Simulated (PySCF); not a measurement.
Gas-phase reaction: 2 CH3SiH2 + 3 CF4 + 2 H2CSiH2 ⇌ 4 CH3SiF3 + C3H6 (cyclic)

Energies from PySCF, thermal terms from the rigid-rotor harmonic-oscillator model, ideal gas at 1 bar. † marks an energy on the PBE0/def2-TZVP geometry and frequencies; other levels use their own. 6-31G* has spherical d functions here. Open shells (unrestricted): CH3SiH2 (multiplicity 2); the rest are closed-shell singlets. CH3SiH2, H2CSiH2: computed as isolated molecules; such fragments, hydroxides, amides, oligomers or adducts are transient or little studied in the gas. The harmonic model lacks anharmonicity and excited electronic states, which grow with temperature; levels with a mode under 35 cm⁻¹ are left out. Internal rotation in CH3SiH2, CH3SiF3 is treated as a harmonic vibration of one conformer, which makes the entropy rough.

ΔH° and ΔS° at 298 K: BLYP/def2-TZVP† -2699 kJ, -313 J/K; HF/6-31G* -2639 kJ, -310 J/K; HF/def2-TZVP† -2788 kJ, -313 J/K; PBE/def2-TZVP† -2649 kJ, -313 J/K.

### Question
With the heat capacities included, give log10 K (1 bar) at 600, 1200, 1400, 1600, 2500 K from BLYP/def2-TZVP†, HF/6-31G*, HF/def2-TZVP†, PBE/def2-TZVP†.

### Answer
```tsv
T (K)	BLYP/def2-TZVP†	HF/6-31G*	HF/def2-TZVP†	PBE/def2-TZVP†
600	218.7	213.6	226.4	214.3
1200	101.2	98.9	105.1	99.1
1400	84.5	82.5	87.8	82.6
1600	71.9	70.2	74.8	70.3
2500	40.4	39.4	42.3	39.4
```
